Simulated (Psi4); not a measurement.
# C2H5S− (SMILES [CH2-]SC) at HSE06/aug-cc-pVDZ

What is the vertical singlet–triplet gap of C2H5S− at HSE06/aug-cc-pVDZ? 

The results are computed with Psi4 1.11.

**1. Starting point**

C2H5S−: 8 atoms, total charge -1, spin state singlet. As SMILES, `[CH2-]SC`. Geometry: relaxed at GFN2-xTB.

Bond lengths: C1–S2 1.758 Å, S2–C3 1.868 Å, C1–H4 1.108 Å, C1–H5 1.108 Å, C3–H6 1.087 Å, C3–H7 1.089 Å, C3–H8 1.090 Å. Angles: C1–S2–C3 99.2°, S2–C1–H4 107.8°, S2–C1–H5 107.4°, S2–C3–H6 108.0°, S2–C3–H7 108.8°, S2–C3–H8 109.7°, H4–C1–H5 107.2°, H6–C3–H7 110.8°, H6–C3–H8 109.6°, H7–C3–H8 110.0°.

**2. Energy and forces at HSE06/aug-cc-pVDZ**

File job.dat:

```
memory 1600 mb

molecule geom {
  -1 1
  C     -1.029810     0.931800    -0.552180
  S      0.501360     0.158820    -0.938950
  C      0.760040    -0.802330     0.642290
  H     -1.766110     0.627530    -1.322430
  H     -0.884470     2.025640    -0.652430
  H      0.513400    -0.150050     1.476240
  H      1.801020    -1.118470     0.693790
  H      0.104570    -1.672940     0.653660
  units angstrom
  symmetry c1
  no_reorient
  no_com
}

set basis aug-cc-pVDZ
set puream true
set e_convergence 1e-09
set d_convergence 1e-08
set scf_type pk
set dft_radial_points 99
set dft_spherical_points 590

result, w = gradient("hse06", return_wfn=True)
oeprop(w, "DIPOLE", "MULLIKEN_CHARGES", "QUADRUPOLE")
print_variables()
```

Command:

```console
$ psi4 -n 1 job.dat job.out
```

job.out (excerpt; [...] marks lines left out):

```text
[...]
  Running in c1 symmetry.
[...]
  Nuclear repulsion =  101.903581391649055
[...]
  Multiplicity = 1
[...]
  Nalpha       = 17
  Nbeta        = 17
[...]
    Number of basis functions: 118
[...]
   @RKS iter   1:  -476.59056234965215   -2.49116e-02   8.36959e-03 DIIS/ADIIS
[...]
   @RKS iter  13:  -477.16123822625775   -1.08002e-12   2.40820e-09 DIIS
[...]
    Orbital Energies [Eh]
    ---------------------
    Doubly Occupied:
       1A    -88.824437     2A    -10.050851     3A     -9.986730
       4A     -7.781432     5A     -5.717640     6A     -5.713898
       7A     -5.708464     8A     -0.588513     9A     -0.491864
      10A     -0.361432    11A     -0.243309    12A     -0.238654
      13A     -0.175236    14A     -0.161585    15A     -0.124148
      16A     -0.012565    17A      0.032189
[...]
  @RKS Final Energy:  -477.16123822625775
   => Energetics <=
    Nuclear Repulsion Energy =            101.9035813916490554
    One-Electron Energy =                -864.6897668272083592
    Two-Electron Energy =                 315.1580826753146312
    DFT Exchange-Correlation Energy =     -29.5331354660130714
    Empirical Dispersion Energy =           0.0000000000000000
    VV10 Nonlocal Energy =                  0.0000000000000000
    Total Energy =                       -477.1612382262577512
[...]
  -Total Gradient:
     Atom            X                  Y                   Z
    ------   -----------------  -----------------  -----------------
       1        0.010767054978    -0.010544028773     0.010206791341
       2       -0.010943870377     0.011459229902    -0.013007807467
       3       -0.001122954262    -0.004909760139     0.015457515659
       4        0.002735965185     0.000253274070    -0.002845980659
       5        0.002070260510    -0.000479772615    -0.003111890094
       6        0.001824530947    -0.005213543798    -0.004478643671
       7       -0.009831493179     0.004208243247    -0.001473022595
       8        0.004498241807     0.005224986789    -0.000744206875
[...]
 Multipole Moments:
 ------------------------------------------------------------------------------------
     Multipole            Electronic (a.u.)      Nuclear  (a.u.)        Total (a.u.)
 ------------------------------------------------------------------------------------
 L = 1.  Multiply by 2.5417464519 to convert [e a0] to [Debye]
 Dipole X            :        -11.0618033           11.6625393            0.6007359
 Dipole Y            :         -6.5405610            5.7252088           -0.8153523
 Dipole Z            :         26.6054480          -25.7639780            0.8414701
 Magnitude           :                                                    1.3167212
 L = 2.  Multiply by 1.3450342976 to convert [e a0^2] to [Debye ang]
 Quadrupole XX       :       -106.1005200           75.9580681          -30.1424519
 Quadrupole XY       :         49.8552144          -47.5256229            2.3295915
[...]
  Mulliken Charges: (a.u.)
   Center  Symbol    Alpha    Beta     Spin     Total
       1     C     3.11118  3.11118  0.00000 -0.22236
       2     S     8.02232  8.02232  0.00000 -0.04463
       3     C     2.73568  2.73568  0.00000  0.52864
       4     H     0.63919  0.63919  0.00000 -0.27839
       5     H     0.64256  0.64256  0.00000 -0.28512
       6     H     0.60816  0.60816  0.00000 -0.21632
       7     H     0.63742  0.63742  0.00000 -0.27484
       8     H     0.60349  0.60349  0.00000 -0.20698
   Total alpha = 17.00000, Total beta = 17.00000, Total charge = -1.00000
[...]
```

It took 82 s on 1 thread of Intel Xeon 6975P-C (Granite Rapids), shared host; peak memory 0.98 GiB.

**3. The triplet: the energy at UHSE06/aug-cc-pVDZ**

File calc.in:

```
memory 1600 MB

molecule system {
  -1 3
  C     -1.029810     0.931800    -0.552180
  S      0.501360     0.158820    -0.938950
  C      0.760040    -0.802330     0.642290
  H     -1.766110     0.627530    -1.322430
  H     -0.884470     2.025640    -0.652430
  H      0.513400    -0.150050     1.476240
  H      1.801020    -1.118470     0.693790
  H      0.104570    -1.672940     0.653660
  symmetry c1
  no_reorient
  no_com
}

set reference uks
set puream true
set e_convergence 1e-09
set d_convergence 1e-08
set scf_type pk
set dft_radial_points 99
set dft_spherical_points 590
set maxiter 200

E, wfn = energy("hse06/aug-cc-pVDZ", return_wfn=True)
oeprop(wfn, "LOWDIN_CHARGES", "DIPOLE", "QUADRUPOLE", title="HSE06")
```

Command:

```console
$ psi4 -n 1 calc.in calc.out
```

calc.out (excerpt; [...] marks lines left out):

```text
[...]
  Running in c1 symmetry.
[...]
  Nuclear repulsion =  101.903581391649055
[...]
  Multiplicity = 3
[...]
  Nalpha       = 18
  Nbeta        = 16
[...]
    Number of basis functions: 118
[...]
   @UKS iter   1:  -476.31787548579143    2.47775e-01   9.08727e-03 DIIS/ADIIS
[...]
   @UKS iter  19:  -477.09780721540210   -1.53534e-10   4.64455e-09 DIIS
[...]
   @S^2 Observed:                2.005105614E+00
[...]
  @UKS Final Energy:  -477.09780721540210
   => Energetics <=
    Nuclear Repulsion Energy =            101.9035813916490554
    One-Electron Energy =                -861.6391361245186999
    Two-Electron Energy =                 312.0677824440842869
    DFT Exchange-Correlation Energy =     -29.4300349266166990
    Empirical Dispersion Energy =           0.0000000000000000
    VV10 Nonlocal Energy =                  0.0000000000000000
    Total Energy =                       -477.0978072154020992
[...]
 Multipole Moments:
 ------------------------------------------------------------------------------------
     Multipole            Electronic (a.u.)      Nuclear  (a.u.)        Total (a.u.)
 ------------------------------------------------------------------------------------
 L = 1.  Multiply by 2.5417464519 to convert [e a0] to [Debye]
 Dipole X            :        -11.7757293           11.6625393           -0.1131901
 Dipole Y            :         -5.5078360            5.7252088            0.2173727
 Dipole Z            :         25.2655447          -25.7639780           -0.4984333
 Magnitude           :                                                    0.5554265
 L = 2.  Multiply by 1.3450342976 to convert [e a0^2] to [Debye ang]
 Quadrupole XX       :       -124.3440707           75.9580681          -48.3860026
 Quadrupole XY       :         52.7562934          -47.5256229            5.2306706
[...]
```

It took 1.8 min on 1 thread of Intel Xeon 6975P-C (Granite Rapids), shared host; peak memory 0.98 GiB.

**4. Outcome**

At HSE06/aug-cc-pVDZ:

| quantity | value |
| --- | --- |
| singlet: total energy | -477.16124 Eh |
| singlet: HOMO energy | 0.88 eV |
| singlet: LUMO energy | 2.84 eV |
| singlet: HOMO–LUMO gap | 1.97 eV |
| singlet: largest force on an atom | 1.054 eV/Å |
| triplet: total energy | -477.09781 Eh |
| triplet: HOMO energy (highest over α and β) | 1.65 eV |
| triplet: ⟨S²⟩ | 2.005 |
| vertical energy of the triplet above the singlet | 1.726 eV |

**Reading.** The triplet holds its last electron at positive energy: it is probably unbound, and the gap below is then set by the finite basis. The largest force (singlet) is 1.05 eV/Å: the shape isn't a stationary point for this species at this level. At this shape the triplet lies 1.73 eV (167 kJ/mol) above the singlet. The HOMO of this anion lies above zero, so its frontier levels hang on the basis. The HOMO (singlet) lies at positive energy, 0.88 eV: either the electron is unbound or self-interaction and a compact basis push the level up; values depend on the basis. The HOMO (triplet) lies at positive energy, 1.65 eV: either the electron is unbound or self-interaction and a compact basis push the level up; values depend on the basis.
